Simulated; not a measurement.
System: chalcopyrite AgAlS2. Method: PBEsol (PAW).

Run with plane-wave cutoff 520 eV, 8×8×8 k mesh, Fermi–Dirac smearing 0.01 eV, no spin polarisation, scalar-relativistic PAW data made under PBE.

On both sides of the equilibrium volume: at 20.269 Å³/atom the pressure is 1.58 GPa and the direct gap at Γ 1.886 eV; at 21.096 Å³/atom they are -1.41 GPa and 1.752 eV. The fitted bulk modulus is 74.4 GPa.

### Question
Work out the volume deformation potential of this gap and its pressure coefficient, in two ways.

### Answer
a_V = dE_g/d ln V = (1.752 − 1.886)/ln(21.096/20.269) = -3.35 eV. Since dP = −B d ln V, dE_g/dP = −a_V/B = 45 meV/GPa. Straight from the pressures: (1.886 − 1.752)/(1.58 − (-1.41)) = 45 meV/GPa. At this level and over this range the gap at Γ widens under pressure.

Spin–orbit coupling is not included.
